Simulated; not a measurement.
Molecule: NO2, charge 0, multiplicity 2. It need not be the lowest isomer of its formula. 
Geometry from a B3LYP-D3(BJ)/def2-TZVP optimisation:
SMILES: [O-][N+]=O
```xyz
3

N      0.0134    -0.0054    -0.3206
O      1.0522     0.2917     0.1797
O     -1.0640    -0.2870     0.1008
```
Charge 0, spin multiplicity 2.

Parts of the frozen-core correlation energy in cc-pVDZ (hartree). Frozen orbitals: 3; correlated occupied orbitals by spin: 9 and 8; virtual: 30 and 31. UHF or UKS for open shells. No spin-orbit coupling. Non-relativistic.

| term | value |
|---|---|
| reference (HF) | -204.04908 |
| MP2 opposite-spin | … |
| MP2 same-spin | -0.15473 |
| CCSD correlation | … |
| (T) | … |
| CCSDT minus CCSD(T) | -0.00057 |
| T1 diagnostic | 0.024 |
| largest doubles amplitude | 0.101 |
| <S^2> of the reference | 0.768 |

Problem. Complete the blanks.

Solution. 
- MP2 opposite-spin, value: -0.38430
- CCSD correlation, value: -0.53112
- (T), value: -0.02347
